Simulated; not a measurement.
Debugging a rigid scan of one bond angle of ClHSSi, SMILES S[Si]Cl (unnamed code through its Python package).

`bend_clhssi.py`:
```python
import dft as az
from ase import Atoms


def main() -> None:
    atoms = Atoms(["S", "Si", "Cl", "H"], positions=[
        (-0.1646, 0.9556, -0.6123),
        (-0.1173, -0.8568, 0.4488),
        (1.7811, -1.1284, 1.0726),
        (-1.4437, 0.9693, -0.9293),
    ])

    first = (
        az.Crystal.molecule_from_ase(atoms).calculation()
        .basis(gaussian="def2-SVP")
        .kpoints(2, 2, 2)
        .functional("pbe0")
        .relax(force_tolerance=0.02, max_steps=30)
    )
    atoms.positions = first.run().report["positions_ang"]

    rows = []
    for angle in [90, 100, 110, 120, 135, 150, 165, 179]:
        bent = atoms.copy()
        bent.set_angle(3, 0, 1, angle, indices=[1, 2])
        calc = az.Crystal.molecule_from_ase(bent).calculation()
        calc = calc.basis(gaussian="def2-SVP")
        calc = calc.correlation("mp2")
        calc = calc.kpoints(2, 2, 2)
        rows.append((angle, calc.run().report["free_energy_ev"]))
    floor = min(e for _, e in rows)
    for angle, e in rows:
        print(f"angle H3-S0-Si1 = {angle:3d} deg   {1000 * (e - floor):9.1f} meV")


if __name__ == "__main__":
    main()
```

```console
$ python bend_clhssi.py
Traceback (most recent call last):
  File "bend_clhssi.py", line 37, in <module>
    main()
    ~~~~^^
  File "bend_clhssi.py", line 20, in main
    atoms.positions = first.run().report["positions_ang"]
                      ~~~~~~~~~^^
  ...
dft.RefusalError: invalid value for `basis.gaussian`: such a run doesn't read kpoints; remove what it names
```
(Library frames cut from the traceback.)

Why does it end like this?

The fault: a molecule in a Gaussian basis takes no k-points. The change:

```diff
--- before
+++ after
@@ -15,5 +15,4 @@
         .basis(gaussian="def2-SVP")
-        .kpoints(2, 2, 2)
         .functional("pbe0")
-        .relax(force_tolerance=0.02, max_steps=30)
+        .relax(force_tolerance=0.02, max_steps=80)
     )
@@ -28,3 +27,2 @@
         calc = calc.correlation("mp2")
-        calc = calc.kpoints(2, 2, 2)
         rows.append((angle, calc.run().report["free_energy_ev"]))
```

After the fix:

```console
$ python bend_clhssi.py
angle H3-S0-Si1 =  90 deg         0.0 meV
angle H3-S0-Si1 = 100 deg        22.3 meV
angle H3-S0-Si1 = 110 deg       142.2 meV
angle H3-S0-Si1 = 120 deg       344.5 meV
angle H3-S0-Si1 = 135 deg       752.6 meV
angle H3-S0-Si1 = 150 deg      1192.1 meV
angle H3-S0-Si1 = 165 deg      1527.5 meV
angle H3-S0-Si1 = 179 deg      1629.5 meV
```

The scan is rigid, and the energies are electronic, in a modest basis. The zero is the lowest point of the grid, which needn't be the minimum. The start is relaxed with a density functional and scanned with the wavefunction method, so it isn't exactly that method's minimum. Timing: 11 s on 1 thread of Arm Neoverse V2, on a shared host, peak memory 0.2 GiB.
